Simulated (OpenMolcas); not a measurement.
# C2H3ClF2 (1-chloro-1,1-difluoroethane): B97-2/ANO-R2 (DKH1, RICD fitting)

What is the energy change on altering one bond length of C2H3ClF2 (1-chloro-1,1-difluoroethane) at B97-2/ANO-R2 (DKH1, RICD fitting)? 

The calculation is run with OpenMolcas 26.06.

### 1 The molecule

C2H3ClF2 has 8 atoms, charge 0, and is taken as a singlet. SMILES: `CC(F)(F)Cl`. The shape is that of a GFN2-xTB optimisation.

Bond lengths: C1–C2 1.508 Å, C2–F3 1.347 Å, C2–F4 1.346 Å, C2–Cl5 1.793 Å, C1–H6 1.086 Å, C1–H7 1.089 Å, C1–H8 1.086 Å. Some angles: C1–C2–F3 111.6°, C1–C2–F4 111.6°, C1–C2–Cl5 112.0°, F3–C2–F4 105.6°, F3–C2–Cl5 107.8°, F4–C2–Cl5 107.9°, C2–C1–H6 109.5°, C2–C1–H7 108.7°, C2–C1–H8 109.5°, H6–C1–H7 109.6°.

### 2 A single-point energy at B97-2/ANO-R2 (DKH1, RICD fitting)

job.inp reads:

```
&GATEWAY
 COORD
 8
 bohr
 C     -1.13128454    -0.58371750     0.91217080
 C      0.99142591     0.34041526    -0.74897405
 F      3.25815240     0.02426408     0.36632341
 F      1.11346443    -0.96723742    -2.92765820
 Cl     0.66299151     3.62247270    -1.52092717
 H     -1.13941037     0.47859204     2.66804762
 H     -0.83463534    -2.57987300     1.31284943
 H     -2.92070401    -0.33493506    -0.06185074
 BASIS
 ANO-R2
 GROUP
 NoSym
 RICD

&SEWARD
 RELATIVISTIC
 R01O00
 EXPERT

&SCF
 KSDFT
 HYB_GGA_XC_B97_2
 PRORBITALS
 0
```

Command:

```sh
export MOLCAS_MEM=1860
pymolcas job.inp > job.log
```

The log of the run:

```text
--- Start Module: gateway ---
[...]
--- Stop Module: gateway /rc=_RC_ALL_IS_WELL_ ---
[...]
--- Start Module: seward ---
[...]
 ###    WARNING:  EXPERT option is ON!                                       ###
 ###############################################################################
               SEWARD will generate:
[...]
      Basis functions          213
--- Stop Module: seward /rc=_RC_ALL_IS_WELL_ ---
[...]
--- Start Module: scf ---
[...]
       Convergence after  12 Iterations
[...]
::    Total KS-DFT energy                            -739.9141985242
[...]
      Total spin, S                                     0.0000000000
[...]
      Total electronic charge=   50.000000
      Total            charge=   -0.000000
[...]
      Dipole Moment (debye):
      Origin of the operator (angstrom)=    0.5273    0.5471   -0.5077
                   X= -1.6669E+00               Y= -7.0140E-01               Z=  1.2905E+00           Total=  2.2217E+00
      Quadrupole Moment (debye*angstrom):
[...]
--- Stop Module: scf /rc=_RC_ALL_IS_WELL_ ---
[...]
```

Wall time 68 s (1 thread of Arm Neoverse V1, shared host); peak memory 0.34 GiB.

### 3 The distorted shape at the same level

job.input reads:

```
&GATEWAY
 COORD
 8
 bohr
 C     -2.19265300    -1.04578956     1.74275457
 C      0.99142591     0.34041526    -0.74897405
 F      3.25815240     0.02426408     0.36632341
 F      1.11346443    -0.96723742    -2.92765820
 Cl     0.66299151     3.62247270    -1.52092717
 H     -2.20077882     0.01651999     3.49863139
 H     -1.89600379    -3.04194506     2.14343320
 H     -3.98207246    -0.79700711     0.76873303
 BASIS = ANO-R2
 GROUP = NoSym
 RICD

&SEWARD
 RELATIVISTIC = R01O00
 EXPERT

&SCF
 KSDFT = HYB_GGA_XC_B97_2
 PRORBITALS = 0
```

Command:

```sh
export MOLCAS_MEM=1860
pymolcas job.input > job.log
```

The log of the run:

```text
--- Start Module: gateway ---
[...]
--- Stop Module: gateway /rc=_RC_ALL_IS_WELL_ ---
[...]
--- Start Module: seward ---
[...]
 ###    WARNING:  EXPERT option is ON!                                       ###
 ###############################################################################
               SEWARD will generate:
[...]
      Basis functions          213
--- Stop Module: seward /rc=_RC_ALL_IS_WELL_ ---
[...]
--- Start Module: scf ---
[...]
       Convergence after  13 Iterations
[...]
::    Total KS-DFT energy                            -739.8125725831
[...]
      Total spin, S                                     0.0000000000
[...]
      Total electronic charge=   50.000000
      Total            charge=   -0.000000
[...]
      Dipole Moment (debye):
      Origin of the operator (angstrom)=    0.4429    0.5104   -0.4417
                   X= -1.6853E+00               Y= -6.6024E-01               Z=  1.2902E+00           Total=  2.2228E+00
      Quadrupole Moment (debye*angstrom):
[...]
--- Stop Module: scf /rc=_RC_ALL_IS_WELL_ ---
[...]
```

Run time: 70 s. Hardware: 1 thread of Arm Neoverse V1, shared host; peak memory 0.34 GiB.

### 4 What came out

Level: B97-2/ANO-R2 (DKH1, RICD fitting).

| quantity | value |
| --- | --- |
| first shape: total energy | -739.91420 Eh |
| first shape: dipole moment | 2.22 D |
| first shape: HOMO energy | -9.01 eV |
| first shape: LUMO energy | 0.28 eV |
| first shape: HOMO–LUMO gap | 9.29 eV |
| distorted shape: total energy | -739.81257 Eh |
| distorted shape: dipole moment | 2.22 D |
| distorted shape: HOMO energy | -8.08 eV |
| distorted shape: LUMO energy | -2.02 eV |
| distorted shape: HOMO–LUMO gap | 6.07 eV |
| energy change with the C1–C2 bond stretched from 1.508 to 2.262 Å | 2.765 eV |

In words: With the C1–C2 bond stretched from 1.508 to 2.262 Å the energy rises by 2.77 eV (267 kJ/mol). The first shape isn't relaxed at this level, so the change isn't measured from a minimum.
